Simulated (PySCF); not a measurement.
Ranking problems on computed properties.

Each SMILES stands for a single optimised conformer of the isolated species, non-relativistic unless stated. Electronic properties by PySCF.

Dipoles, sizes and rotational constants follow the conformer. The torsions of the flexible species, by atom-mapped SMILES:
- `[NH2:1][Si@@H:2]([SiH3:3])[CH2:4][SiH3:5]`: N1–Si2–C4–Si5 177°, H–N1–Si2–Si3 -51°, H–N1–Si2–Si3 166°
- `[CH3:1][SiH:2]([CH3:3])[O:4][SiH:5]([CH3:6])[CH3:7]`: C1–Si2–O4–Si5 71°, Si2–O4–Si5–C6 -41°
- `[CH3:1][C:2]([CH3:3])([CH3:4])[SiH2:5][O:6][SiH3:7]`: C1–C2–Si5–O6 -178°, C2–Si5–O6–Si7 -61°

The conformers of `C/N=C/[C@@H]1CN[SiH2]C1` aren't listed.

Question: Rank by dipole moment, lowest first (PBE0/def2-SVPD at PBE0-D3(BJ)/def2-SVP geometries).
A. `[F][Cu]1<-[CH2]=[CH2]->1`
B. `C[SiH](C)O[SiH](C)C`
C. `N[Si@@H]([SiH3])C[SiH3]`
D. `CC(C)(C)[SiH2]O[SiH3]`
E. `C1=[CH][GeH2][CH]=C1`

Answer: E (0.39 D), D (1.01 D), B (1.59 D), C (2.15 D), A (5.94 D).

Q: By how much do the two ends of that ranking differ?

A: By 5.55 D, between `[F][Cu]1<-[CH2]=[CH2]->1` and `C1=[CH][GeH2][CH]=C1`.

Question: Rank by HOMO–LUMO gap, highest first (PBE0/def2-SVPD at PBE0-D3(BJ)/def2-SVP geometries).
A. `[F][Cu]1<-[CH2]=[CH2]->1`
B. `C1=[CH][GeH2][CH]=C1`
C. `C/N=C/[C@@H]1CN[SiH2]C1`
D. `N[Si@@H]([SiH3])C[SiH3]`
E. `C[SiH](C)O[SiH](C)C`
F. `CC(C)(C)[SiH2]O[SiH3]`

Answer: E (8.42 eV), F (7.68 eV), D (7.13 eV), C (6.58 eV), A (5.78 eV), B (5.33 eV).

Q: By how much do the two ends of that ranking differ?

A: By 3.09 eV, between `C[SiH](C)O[SiH](C)C` and `C1=[CH][GeH2][CH]=C1`.

Question: Rank by lowest singlet excitation, lowest first (TDDFT PBE0/def2-SVPD at PBE0-D3(BJ)/def2-SVP geometries).
A. `[F][Cu]1<-[CH2]=[CH2]->1`
B. `CC(C)(C)[SiH2]O[SiH3]`
C. `N[Si@@H]([SiH3])C[SiH3]`
D. `C1=[CH][GeH2][CH]=C1`
E. `C[SiH](C)O[SiH](C)C`
F. `C/N=C/[C@@H]1CN[SiH2]C1`

Answer: A (3.77 eV), D (4.52 eV), F (5.08 eV), C (5.85 eV), B (6.53 eV), E (7.40 eV).

Q: By how much do the two ends of that ranking differ?

A: By 3.63 eV, between `C[SiH](C)O[SiH](C)C` and `[F][Cu]1<-[CH2]=[CH2]->1`.

Question: Rank by smallest rotational constant, highest first (PBE0-D3(BJ)/def2-SVP).
A. `C1=[CH][GeH2][CH]=C1`
B. `[F][Cu]1<-[CH2]=[CH2]->1`
C. `S=c1cc1`
D. `C[SiH](C)O[SiH](C)C`
E. `N[Si@@H]([SiH3])C[SiH3]`

Answer: C (3.617 GHz), B (2.891 GHz), A (2.242 GHz), E (0.998 GHz), D (0.940 GHz).

Q: By how much do the two ends of that ranking differ?

A: By 2.677 GHz, between `S=c1cc1` and `C[SiH](C)O[SiH](C)C`.

Question: Rank by lowest triplet excitation (Tamm–Dancoff), lowest first (TDA PBE0/def2-SVPD at PBE0-D3(BJ)/def2-SVP geometries).
A. `C1=[CH][GeH2][CH]=C1`
B. `C[SiH](C)O[SiH](C)C`
C. `CC(C)(C)[SiH2]O[SiH3]`
D. `C/N=C/[C@@H]1CN[SiH2]C1`
E. `N[Si@@H]([SiH3])C[SiH3]`
F. `[F][Cu]1<-[CH2]=[CH2]->1`

Answer: A (2.70 eV), F (3.41 eV), D (4.29 eV), E (5.44 eV), C (6.31 eV), B (7.28 eV).

Q: By how much do the two ends of that ranking differ?

A: By 4.58 eV, between `C[SiH](C)O[SiH](C)C` and `C1=[CH][GeH2][CH]=C1`.

Question: Rank by static isotropic polarisability, lowest first (PBE0/def2-SVPD at PBE0-D3(BJ)/def2-SVP geometries).
A. `N[Si@@H]([SiH3])C[SiH3]`
B. `CC(C)(C)[SiH2]O[SiH3]`
C. `[F][Cu]1<-[CH2]=[CH2]->1`
D. `[CH]1[GeH2][CH]=CC=1`
E. `C[SiH](C)O[SiH](C)C`

Answer: C (45.2 au), D (74.1 au), E (103.0 au), B (105.8 au), A (107.6 au).

Wall-clock times: PBE0-D3(BJ)/def2-SVP geometry optimisation (5 runs, 6 to 21 atoms), 6.3 s to 5.8 min each; TDDFT PBE0/def2-SVPD (6 runs, 8 to 21 atoms), 16 s to 8.6 min each. They ran on one thread of AMD EPYC (where recorded). This isn't a like-for-like benchmark. Some hosts were shared with other jobs, which can slow a run.
